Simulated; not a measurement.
Born–Oppenheimer molecular dynamics of C$_{2}$HFS (5 atoms, charge 0, multiplicity 1). It goes on from the last frame of an earlier run, with new velocities.

Theory: RKS revPBE/STO-3G.

| Item | Value |
| --- | --- |
| ensemble | NVT, Nosé–Hoover chain |
| time step | 0.5 fs |
| steps asked | 150 |
| set temperature | 300 K |
| thermostat | time constant 100 fs, chain length 3 (defaults) |
| seed | 941549 |

First frame:

```xyz
5
Properties=species:S:1:pos:R:3
F 1.446 -1.661 1.179
C 0.872 -1.011 0.169
C -0.026 -0.354 -0.367
S -0.995 0.815 -1.256
H -0.643 1.867 -0.369
```

**Question.** How far do the bonds stretch over the last three quarters of this one trajectory? (Pairs bonded in most of those frames.)

**Answer.** 
```
 bond  mean (Å)  spread (Å)  shortest  longest
F1–C2     1.350       0.021      1.31     1.38
C2–C3     1.244       0.009      1.22     1.26
C3–S4     1.733       0.036      1.68     1.80
S4–H5     1.387       0.030      1.34     1.43
```

Mean temperature of the second half: 485 K. The conserved energy stayed within 0.079 meV per atom of its start (net change -0.032 meV per atom), so the integration is sound. The mean temperature of the second half is 62 % above the set value. A run of 0.075 ps of so small a system gives no equilibrium averages. Limits of this set-up: minimal basis.

Time of the run: 83 s on 1 thread of Arm Neoverse V1, on a shared host, peak memory 0.071 GiB.
